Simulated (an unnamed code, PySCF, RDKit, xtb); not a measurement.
# Solving CS+, step by step, part 2 of 2

Only the formula CS+ is given (charge +1, odd number of electrons). Aim: find the structure of lowest free energy at 298.15 K, then its properties.

xtb, the unnamed code and PySCF; isolated molecules. Earlier steps stand in the parts before.

## (11) Density, orbitals and dipole (PBE0/def2-TZVPD)

The input, input.yaml:

```yaml
crystal:
  periodic: [false, false, false]
  atoms:
    - {symbol: C, position_ang: [0.000000, 0.000000, -0.748189]}
    - {symbol: S, position_ang: [0.000000, 0.000000, 0.748189]}
basis:
  gaussian:
    orbitals: def2-TZVPD
total_charge: 1
magnetization:
  spin_polarized: true
  initial_magnetization: 1
hamiltonian:
  xc: {name: PBE0}
output: {forces: true, orbitals: {seedname: orbitals}}
```

Run with:

```bash
$ dft run input.yaml --threads 1 --pin off --max-ram 2610MiB --events-out events.jsonl --progress --plain --runs-dir runs
```

Log, cut to the lines that bear on the results:

```text
Warning: RAYON_NUM_THREADS=1 ignored (pool sized by the plan → 1); use --threads N
Functional definition: PBE0
  name "PBE0"
[...]
489 factors; their error is unknown
[...]
mean field -11854.17068518 eV, -435.6327376348 hartree, gradient 1.1e-5 eV, S^2 0.814863; 0 other end points of the search recorded, 0 dependent functions left out
[...]
reference -11854.17070335 eV, -435.6327383025 hartree; 11, 10 occupied and 72, 73 virtual orbitals, 489 factors
Total energy: -11854.17070335 eV, -435.6327383025 hartree
Atom 0 at     0.000000     0.000000    -0.748189 Å, force    -0.000000     0.000000     0.906623 eV/Å
Atom 1 at     0.000000     0.000000     0.748189 Å, force     0.000000    -0.000000    -0.906623 eV/Å
Dipole moment:     0.000000    -0.000000    -0.126225 e Å
```

Run time: 1.8 s. Hardware: 1 thread of Arm Neoverse V1, shared host.

## (12) Frequencies after a tight-binding relaxation (GFN2-xTB)

The input, start.xyz:

```xyz
2
c529a
C      0.000000     0.000000    -0.748189
S      0.000000     0.000000     0.748189
```

Run with:

```bash
$ xtb start.xyz --gfn 2 --ohess tight --chrg 1 --uhf 1
```

Log, cut to the lines that bear on the results:

```text
* xtb version 6.7.1
[...]
          :  # basis functions                  14          :
[...]
          :  # electrons                         9          :
[...]
          :  Hamiltonian                  GFN2-xTB          :
[...]
          :  net charge                          1          :
          :  unpaired electrons                  1          :
[...]
   *** convergence criteria satisfied after 12 iterations ***
[...]
   *** GEOMETRY OPTIMIZATION CONVERGED AFTER 4 ITERATIONS ***
[...]
   *** convergence criteria satisfied after 3 iterations ***
[...]
         ::                     SUMMARY                     ::
         :::::::::::::::::::::::::::::::::::::::::::::::::::::
         :: total energy              -4.682475396469 Eh    ::
         :: gradient norm              0.000197540983 Eh/a0 ::
         :: HOMO-LUMO gap              3.570148739922 eV    ::
         ::.................................................::
         :: SCC energy                -4.752387566820 Eh    ::
         :: -> isotropic ES            0.150230183448 Eh    ::
         :: -> anisotropic ES         -0.005909144752 Eh    ::
         :: -> anisotropic XC          0.003665257657 Eh    ::
         :: -> dispersion             -0.000503557038 Eh    ::
         :: repulsion energy           0.069912170351 Eh    ::
         :: add. restraining           0.000000000000 Eh    ::
         :: total charge               1.000000000105 e     ::
         :::::::::::::::::::::::::::::::::::::::::::::::::::::
[...]
         5        1.0000           -0.7316911             -19.9103 (HOMO)
         6                         -0.6004905             -16.3402 (LUMO)
[...]
     #   Z          covCN         q      C6AA      α(0)
     1   6          0.976     0.051    34.370     9.845
     2  16          0.976     0.949   106.605    17.463
[...]
molecular dipole:
                 x           y           z       tot (Debye)
 q only:        0.000       0.000       1.259
   full:        0.000       0.000       1.177       2.991
molecular quadrupole (traceless):
[...]
          | TOTAL ENERGY               -4.682475396469 Eh   |
          | TOTAL ENTHALPY             -4.675733443389 Eh   |
          | TOTAL FREE ENERGY          -4.699554809036 Eh   |
          | GRADIENT NORM               0.000197524264 Eh/α |
[...]
```

## (13) Electronic excitations (TD-PBE0/def2-SVPD)

The input, geometry.xyz:

```xyz
2
CS
C      0.000000     0.000000    -0.748189
S      0.000000     0.000000     0.748189
```

The input, input.py:

```python
from pyscf import gto, dft, tdscf

mol = gto.Mole()
mol.atom = 'geometry.xyz'
mol.verbose = 3
mol.spin = 1
mol.charge = 1
mol.basis = 'def2-svpd'
mol.max_memory = 1860
mol.build()

mf = dft.UKS(mol)
mf.xc = 'pbe0'
mf = mf.density_fit(auxbasis='def2-universal-jkfit')
mf.grids.level = 2
mf.max_cycle = 100
mf.kernel()
if not mf.converged:
    mf = mf.newton().run(mf.mo_coeff, mf.mo_occ)

etot = mf.e_tot
print('Final energy', etot)

td = mf.TDA()
td.nstates = 5
td.kernel()
td.analyze()
roots = td.e * 27.211386
osc = td.oscillator_strength()
print('state   eV      nm      f')
for i, (w, f) in enumerate(zip(roots, osc), 1):
    print('%3d %9.4f %8.1f %9.5f' % (i, w, 1239.842 / w, f))
```

Run with:

```bash
$ OMP_NUM_THREADS=1 python input.py
```

Log:

```text
WARN: HOMO -0.304509804439352 >= LUMO -0.304509804439352

converged SCF energy = -435.451116256553  <S^2> = 0.81929092  2S+1 = 2.0681305
Final energy -435.4511162565527
Excitation energies (eV)
[2.52191203 2.52191203 4.17414065 4.68079305 4.6808006 ]

** Excitation energies and oscillator strengths **
state   eV      nm      f
  1    2.5219    491.6   0.00340
  2    2.5219    491.6   0.00340
  3    4.1741    297.0   0.00001
  4    4.6808    264.9   0.00000
  5    4.6808    264.9   0.00000
```

The roots found:

```
excited state  energy (eV)  strength
            1        2.522    0.0034
            2        2.522    0.0034
            3        4.174    0.0000
            4        4.681    0.0000
            5        4.681    0.0000
```

## (14) One electron fewer at the same geometry (PBE0/def2-TZVPD)

The input, input.yaml:

```yaml
crystal:
  periodic: [false, false, false]
  atoms:
    - {symbol: C, position_ang: [0.000000, 0.000000, -0.748189]}
    - {symbol: S, position_ang: [0.000000, 0.000000, 0.748189]}
basis:
  gaussian: {orbitals: def2-TZVPD}
total_charge: 2
hamiltonian: {xc: pbe0}
```

Run with:

```bash
$ dft run input.yaml --threads 1 --pin off --max-ram 2610MiB --events-out events.jsonl --progress --plain --runs-dir runs
```

Log:

```text
Warning: RAYON_NUM_THREADS=1 ignored (pool sized by the plan → 1); use --threads N
[... 2 set-up lines as earlier in the session ...]
  parameter a = 0.25
  parameter kappa = 0.804
  parameter beta = 0.06672455060314922
  exchange = (1 - a)*pbe_x(kappa = kappa, mu = beta*pi^2/3) + a*exact_x
  correlation = pbe_c(beta = beta)
489 factors; their error is unknown
mean field evaluation 1: about -11827.4066 eV, gradient 4.2e1 eV
mean field evaluation 2: about -11826.4768 eV, gradient 4.3e1 eV
mean field evaluation 4: about -11831.2640 eV, gradient 2.9e0 eV
mean field evaluation 8: about -11831.2864 eV, gradient 1.2e-2 eV
mean field evaluation 16: about -11831.0271 eV, gradient 3.7e0 eV
mean field -11831.31860755 eV, -434.7929392716 hartree, gradient 1.4e-5 eV, S^2 0.000000; 1 other end points of the search recorded, 0 dependent functions left out
reference -11831.31862298 eV, -434.7929398387 hartree; 10, 10 occupied and 73, 73 virtual orbitals, 489 factors
Total energy: -11831.31862298 eV, -434.7929398387 hartree
```

It took 1.2 s on 1 thread of Arm Neoverse V1, shared host.

Difference from the parent: 22.85 eV. Only this spin of the product was run; a higher spin can lie lower.

## (15) One electron more at the same geometry (PBE0/def2-TZVPD)

Changes to input.yaml since step 14:

```diff
@@ -6,4 +6,7 @@
 basis:
-  gaussian: {orbitals: def2-TZVPD}
-total_charge: 2
-hamiltonian: {xc: pbe0}
+  gaussian:
+    orbitals: def2-TZVPD
+scf:
+  lower_state_search: off
+hamiltonian:
+  xc: {name: PBE0}
```

Run with:

```bash
$ dft run input.yaml --threads 1 --pin off --max-ram 2610MiB --events-out events.jsonl --progress --plain --runs-dir runs
```

Log, cut to the lines that bear on the results:

```text
Warning: RAYON_NUM_THREADS=1 ignored (pool sized by the plan → 1); use --threads N
[... 2 set-up lines as earlier in the session ...]
[...]
489 factors; their error is unknown
[...]
mean field -11865.42604303 eV, -436.0463644066 hartree, gradient 1.4e-6 eV, S^2 0.000000; 0 other end points of the search recorded, 0 dependent functions left out
reference -11865.42606878 eV, -436.0463653530 hartree; 11, 11 occupied and 72, 72 virtual orbitals, 489 factors
Total energy: -11865.42606878 eV, -436.0463653530 hartree
Checks for a lower state left out: stability, starts, cluster_reference, orbital_swaps, neighbouring_geometries, increment
```

It took 0.56 s on 1 thread of Arm Neoverse V1, shared host.

Parent less the species with the added electron: 11.26 eV.

## (16) Polarisability (PBE0/def2-SVPD)

The input, input.py:

```python
import numpy
from pyscf import gto, dft
from pyscf.prop.polarizability import uks

mol = gto.M(
    atom='C 0.000000 0.000000 -0.748189; S 0.000000 0.000000 0.748189',
    spin=1,
    verbose=3,
    basis='def2-svpd',
    charge=1,
    max_memory=1860,
)

mf = dft.UKS(mol)
mf.xc = 'pbe0'
mf = mf.density_fit(auxbasis='def2-universal-jkfit')
mf.grids.level = 3
mf.max_cycle = 100
mf.kernel()
if not mf.converged:
    mf = mf.newton().run(mf.mo_coeff, mf.mo_occ)

e_tot = mf.e_tot
print(f'total energy: {e_tot:.8f} hartree')
pol = uks.Polarizability(mf)
alpha = pol.polarizability()
print('isotropic polarizability %.4f bohr^3' % (numpy.trace(alpha) / 3))
alpha_w = pol.polarizability_with_freq(freq=0.0773)
```

Run with:

```bash
$ OMP_NUM_THREADS=1 python input.py
```

Log:

```text
WARN: HOMO -0.304509770579163 >= LUMO -0.304509770579164

converged SCF energy = -435.45111629879  <S^2> = 0.81929101  2S+1 = 2.0681306
total energy: -435.45111630 hartree
isotropic polarizability 20.5361 bohr^3
```

## (17) The quartet at the same geometry (PBE0/def2-TZVPD)

The input, input.yaml:

```yaml
basis:
  gaussian:
    orbitals: def2-TZVPD
crystal:
  periodic: [false, false, false]
  atoms:
    - {symbol: C, position_ang: [0.000000, 0.000000, -0.748189]}
    - {symbol: S, position_ang: [0.000000, 0.000000, 0.748189]}
total_charge: 1
magnetization:
  spin_polarized: true
  initial_magnetization: 3
hamiltonian:
  xc: pbe0
```

Run with:

```bash
$ dft run input.yaml --threads 1 --pin off --max-ram 2610MiB --events-out events.jsonl --progress --plain --runs-dir runs
```

Log, cut to the lines that bear on the results:

```text
Warning: RAYON_NUM_THREADS=1 ignored (pool sized by the plan → 1); use --threads N
[... 7 set-up lines as earlier in the session ...]
489 factors; their error is unknown
mean field evaluation 1: about -11847.2015 eV, gradient 2.4e1 eV
mean field evaluation 2: about -11845.1506 eV, gradient 2.9e1 eV
mean field evaluation 4: about -11850.3190 eV, gradient 1.6e0 eV
mean field evaluation 8: about -11850.3446 eV, gradient 1.1e-1 eV
mean field evaluation 16: about -11850.3781 eV, gradient 3.0e-5 eV
mean field -11850.37809219 eV, -435.4933624132 hartree, gradient 3.0e-5 eV, S^2 3.777634; 0 other end points of the search recorded, 0 dependent functions left out
reference -11850.37811393 eV, -435.4933632122 hartree; 12, 9 occupied and 71, 74 virtual orbitals, 489 factors
Total energy: -11850.37811393 eV, -435.4933632122 hartree
```

Run time: 1.5 s. Hardware: 1 thread of Arm Neoverse V1, shared host.

It lies 3.79 eV above the doublet.

## (18) Stability of the SCF solution (PBE0/def2-SVP)

geometry.xyz is that of step 13.

The input, run.py:

```python
from pyscf import gto, dft

system = gto.Mole()
system.atom = 'geometry.xyz'
system.basis = 'def2-svp'
system.charge = 1
system.max_memory = 1860
system.verbose = 3
system.spin = 1
system.build()

myscf = dft.UKS(system, xc='pbe0')
myscf = myscf.density_fit(auxbasis='def2-universal-jkfit')
myscf.grids.level = 3
myscf.max_cycle = 100
myscf.kernel()
if not myscf.converged:
    myscf = myscf.newton().run(myscf.mo_coeff, myscf.mo_occ)

e_tot = myscf.e_tot
print(f'total energy: {e_tot:.8f} hartree')
mo_i, mo_e, stable_i, stable_e = myscf.stability(internal=True, external=True, return_status=True)
print('stable: internal', stable_i, 'external', stable_e)
```

Run with:

```bash
$ OMP_NUM_THREADS=1 python run.py
```

Log:

```text
WARN: HOMO -0.303891120612258 >= LUMO -0.303891120612257

converged SCF energy = -435.447578443775  <S^2> = 0.81881348  2S+1 = 2.0676687
total energy: -435.44757844 hartree
<class 'pyscf.df.df_jk.DFUKS'> wavefunction is stable in the internal stability analysis
<class 'pyscf.df.df_jk.DFUKS'> wavefunction is stable in the real -> complex stability analysis
<class 'pyscf.df.df_jk.DFUKS'> wavefunction has an UHF/UKS -> GHF/GKS instability
stable: internal True external False
```

The stability test raises a flag; for an open shell a flag towards a general spinor solution can be the free rotation of the spin.

## (19) Outcome

This closing draws on all 2 parts.

| quantity | value |
| --- | --- |
| lowest structure found | [C]#[S+], doublet, C∞v |
| funnel | 3 starts, 1 minima at GFN2-xTB, 1 screening runs, 1 relaxed, 1 ranked |
| harmonic wavenumbers, lowest and highest (B3LYP-D3(BJ)/def2-SVP) | 1425 and 1425 cm⁻¹ |
| rotational constants, same geometry | 0.8616 cm⁻¹ |
| HOMO energy (highest over α and β) (PBE0/def2-TZVPD) | -18.39 eV |
| LUMO energy (lowest over α and β) (PBE0/def2-TZVPD) | -13.43 eV |
| lowest excitation (TD-PBE0/def2-SVPD) | 2.52 eV (f = 0.003) |
| vertical ionisation energy (to the singlet ion of charge +2) | 22.85 eV |
| vertical recombination energy (electron added) | 11.26 eV |
| vertical quartet less doublet | +3.79 eV |

What this shows: `[C]#[S+]` comes out lowest. A large T1 diagnostic among the finalists warns that one reference determinant may not suffice. It concerns: the winner. The stability test raises a flag; for an open shell a flag towards a general spinor solution can be the free rotation of the spin. Two atoms have one connectivity; only another electronic state could lie lower.
